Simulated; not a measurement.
# Cost against result

The pair of CO2 (SMILES O=C=O, atoms 1–3) and CH3F (SMILES CF, atoms 4–8), both closed shells, in one local arrangement (a lower one may exist), relaxed at PBE0-D4/def2-TZVP:

O1  (-1.049, -0.433, -1.793)
C2  (-0.039, -0.104, -2.257)
O3  (0.958, 0.219, -2.742)
C4  (-0.017, 0.051, 1.406)
F5  (0.887, 0.312, 0.395)
H6  (0.402, -0.713, 2.064)
H7  (-0.948, -0.304, 0.961)
H8  (-0.194, 0.971, 1.966)
(Å)

Interaction energies are counterpoise-corrected; the time is that of the whole pair.

Basis: as named in each row; cores frozen in the correlated methods. B3LYP uses VWN-RPA correlation. Extrapolation: Hartree–Fock as exp(−7.88 √X), correlation as X^−2.97.

Times are rough, for one single point on 4 threads of a shared host (Arm Neoverse V1).

The estimate by CCSD(T) at an estimated basis limit (MP2 extrapolated from triple and quadruple zeta, plus CCSD(T) − MP2 in triple zeta) is -0.100 eV.

| method | basis | time (s) | interaction energy (eV) | method less estimate |
| --- | --- | --- | --- | --- |
| HF | STO-3G | under 1 | -0.023 | 0.077 |
| PBE-D4 | STO-3G | under 1 | -0.068 | 0.032 |
| SPW92 | def2-SVP | under 1 | -0.133 | -0.033 |
| PBE-D4 | def2-SVP | under 1 | -0.092 | 0.009 |
| B3LYP-D4 | 6-31G | under 1 | -0.128 | -0.028 |
| PBE0-D4 | def2-SVP | under 1 | -0.097 | 0.003 |
| PBE-D4 | def2-TZVPPD | 2 | -0.092 | 0.009 |
| revPBE-D4 | def2-TZVPPD | 2 | -0.075 | 0.025 |
| BLYP-D4 | def2-TZVPPD | 2 | -0.085 | 0.016 |
| HSE06-D4 | def2-TZVPPD | 2 | -0.092 | 0.008 |
| wB97M-V | def2-SVP | 2 | -0.102 | -0.002 |
| PBE0-D4 | def2-TZVPPD | 2 | -0.093 | 0.007 |
| B3LYP-D4 | def2-TZVPPD | 2 | -0.096 | 0.004 |
| CCSD(T) | def2-SVP | 3 | -0.060 | 0.040 |
| r2SCAN-D4 | def2-TZVPPD | 3 | -0.105 | -0.005 |
| B2PLYP | def2-TZVPPD | 6 | -0.066 | 0.034 |
| wB97X-V | def2-TZVPPD | 6 | -0.104 | -0.003 |
| wB97M-V | def2-TZVPPD | 7 | -0.102 | -0.001 |
| B97M-V | def2-TZVPPD | 8 | -0.098 | 0.002 |
| MP2 | def2-QZVPPD | 16 | -0.091 | 0.009 |
| CCSD(T) | def2-TZVPPD | 170 | -0.091 | 0.009 |

The T1 diagnostic stays at or below 0.019.
